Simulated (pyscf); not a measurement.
9 transition-metal steps of one kind (four-centre exchange, closed-shell): barrier in kcal/mol, from the separated reactants or the lowest minimum found. Single points on ωB97X-D3(BJ)/def2-SVP structures (PySCF, gas phase). Functionals in def2-TZVP; the last column is ωB97M-D3(BJ)/def2-TZVP. Rows were drawn at random from the steps of this kind and element class whose saddle was verified and whose references are stable.

```csv
step,PBE,B3LYP-D3(BJ),PBE0-D3(BJ),ωB97M-D3(BJ)
O=MoH(=O)–Cl + HCl → O=Mo(=O)(Cl)–Cl + H₂,3.4,7.0,5.0,10.7
O=MoH(=O)–F + HF → O=Mo(=O)(F)–F + H₂,1.5,6.4,5.6,8.7
H₃C–CH₂–Cd–CH₂–CH₃ + H₂ → H₃C–CH₂–CdH + H₃C–CH₃,41.5,45.0,41.7,44.3
H₃C–ZnH + Cl–Cl → H₃C–Zn–Cl + HCl,-8.9,-4.0,-5.2,4.3
O=Cr(=O)(F)–F + SiH₄ → O=CrH(=O)–F + F–SiH₃,16.5,16.1,14.9,16.2
H₃C–Zr(Cl)(Cl)–Cl + H₂ -> CH₄ + Cl–ZrH(Cl)–Cl,16.8,20.6,16.9,20.8
O=Cr(=O)(OH)–OH + H₂S → O=Cr(=O)(OH)–SH + H₂O,14.3,17.5,15.6,20.2
O=Cr(=O)(OH)–OH + HBr → O=Cr(=O)(OH)–Br + H₂O,5.3,6.3,4.9,7.8
O=Cr(=O)(OH)–OH + SiH₄ → O=CrH(=O)–OH + HO–SiH₃,21.9,22.7,20.5,22.7
```

Differences from the last column (kcal/mol): PBE: mean -4.8, median -4.0, mean size 4.9, lower in 8 of 9; B3LYP-D3(BJ): mean -2.0, median -1.5, mean size 2.2, lower in 7 of 9; PBE0-D3(BJ): mean -4.0, median -3.1, mean size 4.0, lower in 9 of 9. PBE is closest for row 5 (0.3 kcal/mol apart) and farthest for row 4 (13.2 kcal/mol). PBE, r²SCAN and M06-2X carry no added dispersion term. The last column is a level with limits of its own. Each barrier is that of the saddle found. Elements up to Kr have no core potential and no relativistic terms here. Elements past Kr carry the def2 core potentials, without spin-orbit coupling.
